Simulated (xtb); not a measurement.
# GFN1-xTB run of triplet C4H5FO

We compute a structure relaxation of triplet C4H5FO. 

The calculation is run with xtb 6.7.1.

1 further run of the same task is left out (set aside as unsound or not needed).

## Step 1: The molecule

C4H5FO has 11 atoms, charge 0, and is taken as a triplet. SMILES of the parent species: `COC1=C(F)C1`. The shape was relaxed beforehand at GFN2-xTB. This is one conformer, not always the lowest. The run starts from this shape.

Bond lengths: C1–O2 1.419 Å, O2–C3 1.326 Å, C3–C4 1.296 Å, C4–F5 1.332 Å, C3–C6 1.514 Å, C4–C6 1.498 Å, C1–H7 1.088 Å, C1–H8 1.094 Å, C1–H9 1.095 Å, C6–H10 1.086 Å, C6–H11 1.086 Å. Some angles: C1–O2–C3 114.5°, O2–C3–C4 153.4°, O2–C3–C6 142.7°, C4–C3–C6 63.9°, C3–C4–F5 150.9°, C3–C4–C6 65.1°, F5–C4–C6 144.0°, C3–C6–C4 51.0°, O2–C1–H7 106.1°, O2–C1–H8 110.9°.

## Step 2: A geometry optimisation at GFN1-xTB

Contents of input.inp:

```
$chrg 0
$spin 2
$end
```

Contents of struc.tmol:

```
$coord
     -0.954897508035     -1.029201539255      3.350673391574  c
      1.051594793832     -1.240605200817      1.583609389698  o
      0.648913053935     -0.066423873281     -0.594110996321  c
     -0.693548384999      1.271388839387     -2.144706870622  c
     -2.792183732702      2.543552466485     -2.702591817134  f
      1.846829341597      0.500493964107     -3.129707715821  c
     -0.367192683276     -2.091567771997      5.009720648167  h
     -2.699606049857     -1.828045463918      2.583350098670  h
     -1.281857922117      0.948604720040      3.859992376683  h
      3.366906138984      1.874003603269     -3.245207776559  h
      1.998668835710     -0.989725160512     -4.531884500294  h
$end
```

Launch:

```
xtb struc.tmol --json -o sloppy --input input.inp --gfn 1 | tee run.log
```

Log:

```text
* xtb version 6.7.1
[...]
          :  # basis functions                  34          :
[...]
          :  # electrons                        34          :
[...]
          :  Hamiltonian                  GFN1-xTB          :
[...]
          :  net charge                          0          :
          :  unpaired electrons                  2          :
[...]
   *** convergence criteria satisfied after 9 iterations ***
[...]
   *** GEOMETRY OPTIMIZATION CONVERGED AFTER 19 ITERATIONS ***
[...]
   *** convergence criteria satisfied after 3 iterations ***
[...]
         ::                     SUMMARY                     ::
         :::::::::::::::::::::::::::::::::::::::::::::::::::::
         :: total energy             -20.790234341708 Eh    ::
         :: gradient norm              0.004321790611 Eh/a0 ::
         :: HOMO-LUMO gap              5.183129761041 eV    ::
         ::.................................................::
         :: SCC energy               -20.948399392247 Eh    ::
         :: -> electrostatic           0.040838904500 Eh    ::
         :: repulsion energy           0.161304906216 Eh    ::
         :: dispersion energy         -0.003139855677 Eh    ::
         :: halogen bond corr.         0.000000000000 Eh    ::
         :: add. restraining           0.000000000000 Eh    ::
         :: total charge              -0.000000000000 e     ::
         :::::::::::::::::::::::::::::::::::::::::::::::::::::
[...]
        18        1.0000           -0.3403189              -9.2605 (HOMO)
        19                         -0.1498424              -4.0774 (LUMO)
[...]
     #   Z sym  total        # sym  WBO       # sym  WBO       # sym  WBO
 ---------------------------------------------------------------------------
     1   6      3.902 --     8      0.982     7      0.981     9      0.972
                             2      0.924
     2   8      2.224 --     3      1.159     1      0.924
     3   6      3.282 --     2      1.159     4      1.043     6      0.943
     4   6      3.182 --     3      1.043     5      1.018     6      1.014
     5   9      1.143 --     4      1.018
     6   6      3.951 --     4      1.014    10      0.958    11      0.957
                             3      0.943
     7   1      1.015 --     1      0.981
     8   1      1.013 --     1      0.982
     9   1      1.013 --     1      0.972
    10   1      1.000 --     6      0.958
    11   1      1.023 --     6      0.957
[...]
          | TOTAL ENERGY              -20.790234341708 Eh   |
          | GRADIENT NORM               0.004321790611 Eh/α |
          | HOMO-LUMO GAP               5.183129761041 eV   |
           -------------------------------------------------
[...]
```

Standard error:

```text
normal termination of xtb
```

Run time: 0.16 s. Hardware: 1 thread of Arm Neoverse V1, shared host.

Steps, from the record of the run:

```tsv
step	energy from the first frame kept (eV)
0	0.0000
1	-0.8932
2	-0.9724
3	-1.1319
4	-1.3669
5	-1.5885
6	-1.8721
7	-2.0011
8	-2.1100
9	-2.2560
10	-2.3636
11	-2.4408
12	-2.5250
13	-2.5758
14	-2.6030
15	-2.6117
16	-2.6176
17	-2.6205
18	-2.6218
```

After the run. Bond lengths: C1–O2 1.416 Å, O2–C3 1.349 Å, C3–C4 1.469 Å, C4–F5 1.346 Å, C3–C6 1.511 Å, C4–C6 1.488 Å, C1–H7 1.093 Å, C1–H8 1.094 Å, C1–H9 1.095 Å, C6–H10 1.087 Å, C6–H11 1.084 Å. Some angles: C1–O2–C3 117.9°, O2–C3–C4 124.5°, O2–C3–C6 119.9°, C4–C3–C6 59.9°, C3–C4–F5 120.8°, C3–C4–C6 61.5°, F5–C4–C6 118.6°, C3–C6–C4 58.7°, O2–C1–H7 108.3°, O2–C1–H8 110.9°.

## Step 3: Results

Level: GFN1-xTB.

| quantity | value |
| --- | --- |
| total energy at the end | -20.79023 Eh |
| dipole moment | 1.18 D |
| HOMO energy (partly filled) | -9.26 eV |
| LUMO energy | -4.08 eV |
| dispersion energy | -8.24 kJ/mol |

**Reading.** At the final geometry: Bond lengths: C1–O2 1.416 Å, O2–C3 1.349 Å, C3–C4 1.469 Å, C4–F5 1.346 Å, C3–C6 1.511 Å, C4–C6 1.488 Å, C1–H7 1.093 Å, C1–H8 1.094 Å, C1–H9 1.095 Å, C6–H10 1.087 Å, C6–H11 1.084 Å. Some angles: C1–O2–C3 117.9°, O2–C3–C4 124.5°, O2–C3–C6 119.9°, C4–C3–C6 59.9°, C3–C4–F5 120.8°, C3–C4–C6 61.5°, F5–C4–C6 118.6°, C3–C6–C4 58.7°, O2–C1–H7 108.3°, O2–C1–H8 110.9°. The optimisation took 19 steps and changed the energy by -2.622 eV.
